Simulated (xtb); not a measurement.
xtb input (GFN2-xTB):

```bash
xtb mol.xyz --gfn 2 --ohess tight --chrg 0 --uhf 1
```
mol.xyz:
```
11

O     -0.00462025    -0.81115177     0.05202394
C      0.01691755     0.66543637     0.07871491
C      1.32538657    -1.27230094     0.08438380
C     -1.40496213     1.11712750     0.11028520
H      0.51011185     1.00559126    -0.82041718
H      1.23193821    -2.36409993     0.11688378
H      1.88896319    -0.95206423    -0.80328229
H      1.89858061    -0.94596547     0.97544306
H     -1.98400509     0.72370201    -0.77385372
H     -1.99448798     0.72383428     1.00186776
H     -1.51421881     2.19888661     0.06103682
```

End of the output:

```
optimized geometry written to: xtbopt.xyz

           -------------------------------------------------
          | TOTAL ENERGY              -13.971625271152 Eh   |
          | TOTAL ENTHALPY            -13.873377277017 Eh   |
          | TOTAL FREE ENERGY         -13.909166413285 Eh   |
          | GRADIENT NORM               0.000737463778 Eh/α |
          | HOMO-LUMO GAP               8.688751642203 eV   |
           -------------------------------------------------

------------------------------------------------------------------------
------------------------------------------------------------------------
 total:
 SCF:
 ANC optimizer:
 analytical hessian:
```
